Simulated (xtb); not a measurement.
**GFN1-xTB run of [CHO3]− (bicarbonate)**

What is the energy change on altering one bond length of [CHO3]− (bicarbonate) at GFN1-xTB? 

The calculation is run with xtb 6.7.1.

2 further runs of the same task are left out: 2 set aside as unsound or not needed.

### 1 The system as given

The species is [CHO3]− (5 atoms), meant as a singlet with charge -1. As SMILES, `O=C([O-])O`. The coordinates come from a PBE0-D4/def2-TZVPD relaxation. This is one conformer, not always the lowest.

Bond lengths: O1–C2 1.247 Å, C2–O3 1.231 Å, C2–O4 1.429 Å, O4–H5 0.962 Å. Angles: O1–C2–O3 132.2°, O1–C2–O4 113.6°, O3–C2–O4 114.3°, C2–O4–H5 101.8°.

### 2 Energy and forces at GFN1-xTB

File xtb.inp:

```
$chrg -1
$spin 0
$end
```

File geom.xyz:

```xyz
5

O      0.16090    -1.12080    -0.66840
C      0.19930    -0.30310     0.27180
O      0.62510    -0.38770     1.42330
O     -0.35810     0.97150    -0.05600
H     -0.62720     0.84020    -0.97060
```

Run with:

```sh
$ xtb geom.xyz --json --grad --gfn 1 --input xtb.inp > geom.out 2> xtb.err
```

The program printed, cut to the lines that bear on the results:

```text
* xtb version 6.7.1
[...]
          :  # basis functions                  18          :
[...]
          :  # electrons                        24          :
[...]
          :  Hamiltonian                  GFN1-xTB          :
[...]
          :  net charge                         -1          :
          :  unpaired electrons                  0          :
[...]
   *** convergence criteria satisfied after 10 iterations ***
[...]
         ::                     SUMMARY                     ::
         :::::::::::::::::::::::::::::::::::::::::::::::::::::
         :: total energy             -17.030106926446 Eh    ::
         :: gradient norm              0.021423285205 Eh/a0 ::
         :: HOMO-LUMO gap              7.061298448550 eV    ::
         ::.................................................::
         :: SCC energy               -17.117403599332 Eh    ::
         :: -> electrostatic           0.303616523832 Eh    ::
         :: repulsion energy           0.088143543948 Eh    ::
         :: dispersion energy         -0.000846871062 Eh    ::
         :: halogen bond corr.         0.000000000000 Eh    ::
         :: add. restraining           0.000000000000 Eh    ::
         :: total charge              -1.000000000000 e     ::
         :::::::::::::::::::::::::::::::::::::::::::::::::::::
[...]
        12        2.0000           -0.2184074              -5.9432 (HOMO)
        13                          0.0410905               1.1181 (LUMO)
[...]
     #   Z sym  total        # sym  WBO       # sym  WBO       # sym  WBO
 ---------------------------------------------------------------------------
     1   8 O    1.742 --     2 C    1.457     3 O    0.170
     2   6 C    3.851 --     3 O    1.513     1 O    1.457     4 O    0.881
     3   8 O    1.768 --     2 C    1.513     1 O    0.170
     4   8 O    1.934 --     5 H    0.898     2 C    0.881
     5   1 H    0.944 --     4 O    0.898
 ---------------------------------------------------------------------------
[...]
          | TOTAL ENERGY              -17.030106926446 Eh   |
          | GRADIENT NORM               0.021423285205 Eh/α |
          | HOMO-LUMO GAP               7.061298448550 eV   |
           -------------------------------------------------
[...]
```

Standard error:

```text
normal termination of xtb
```

Run time: 0.034 s. Hardware: 1 thread of Intel Xeon Platinum 8488C (Sapphire Rapids), shared host.

### 3 The distorted shape: a single-point energy at GFN1-xTB

File .CHRG:

```
-1
```

File .UHF:

```
0
```

File coord:

```
$coord
      0.431210935200     -2.055963442083     -0.830929584533  o
      0.503776418386     -0.510734389976      0.945790917840  c
      1.308421802251     -0.670605220120      3.121810550347  o
     -0.549556923481      1.897910528472      0.326338694188  o
     -1.185236225365      1.587747889911     -1.834168176562  h
$end
```

Run with:

```sh
$ xtb --scc --gfn1 --parallel 1 -- coord | tee coord.out
```

The program printed, cut to the lines that bear on the results:

```text
* xtb version 6.7.1
[...]
          :  # basis functions                  18          :
[...]
          :  # electrons                        24          :
[...]
          :  Hamiltonian                  GFN1-xTB          :
[...]
          :  net charge                         -1          :
          :  unpaired electrons                  0          :
[...]
   *** convergence criteria satisfied after 10 iterations ***
[...]
         ::                     SUMMARY                     ::
         :::::::::::::::::::::::::::::::::::::::::::::::::::::
         :: total energy             -17.000994352603 Eh    ::
         :: gradient norm              0.150334059192 Eh/a0 ::
         :: HOMO-LUMO gap              6.837009655740 eV    ::
         ::.................................................::
         :: SCC energy               -17.071927436826 Eh    ::
         :: -> electrostatic           0.304049579984 Eh    ::
         :: repulsion energy           0.071795491919 Eh    ::
         :: dispersion energy         -0.000862407696 Eh    ::
         :: halogen bond corr.         0.000000000000 Eh    ::
         :: add. restraining           0.000000000000 Eh    ::
         :: total charge              -1.000000000000 e     ::
         :::::::::::::::::::::::::::::::::::::::::::::::::::::
[...]
        12        2.0000           -0.2185940              -5.9482 (HOMO)
        13                          0.0326615               0.8888 (LUMO)
[...]
     #   Z sym  total        # sym  WBO       # sym  WBO       # sym  WBO
 ---------------------------------------------------------------------------
     1   8 o    1.752 --     2 c    1.452     3 o    0.167
     2   6 c    3.851 --     3 o    1.510     1 o    1.452     4 o    0.890
     3   8 o    1.769 --     2 c    1.510     1 o    0.167
     4   8 o    1.957 --     5 h    0.909     2 c    0.890
     5   1 h    0.975 --     4 o    0.909
 ---------------------------------------------------------------------------
[...]
          | TOTAL ENERGY              -17.000994352603 Eh   |
          | GRADIENT NORM               0.150334059192 Eh/α |
          | HOMO-LUMO GAP               6.837009655740 eV   |
           -------------------------------------------------
[...]
```

Standard error:

```text
normal termination of xtb
```

Run time: 0.034 s. Hardware: 1 thread of Intel Xeon Platinum 8488C (Sapphire Rapids), shared host.

### 4 Results

At GFN1-xTB:

```
                                                         quantity         value
                                        first shape: total energy  -17.03011 Eh
                                         first shape: HOMO energy      -5.94 eV
                                         first shape: LUMO energy       1.12 eV
                                       first shape: HOMO–LUMO gap       7.06 eV
                                   first shape: dispersion energy  -2.22 kJ/mol
                            first shape: largest force on an atom    0.673 eV/Å
                                    distorted shape: total energy  -17.00099 Eh
                                     distorted shape: HOMO energy      -5.95 eV
                                     distorted shape: LUMO energy       0.89 eV
                                   distorted shape: HOMO–LUMO gap       6.84 eV
                               distorted shape: dispersion energy  -2.26 kJ/mol
energy change with the O4–H5 bond stretched from 0.962 to 1.203 Å      0.792 eV
```

With the O4–H5 bond stretched from 0.962 to 1.203 Å the energy rises by 0.79 eV (18.3 kcal/mol). The first shape isn't relaxed at this level, so the change isn't measured from a minimum. The largest force (first shape) is 0.67 eV/Å: the shape isn't a stationary point for this species at this level. Mulliken charges (first shape) run from -0.72 on O1 to +0.73 on C2.
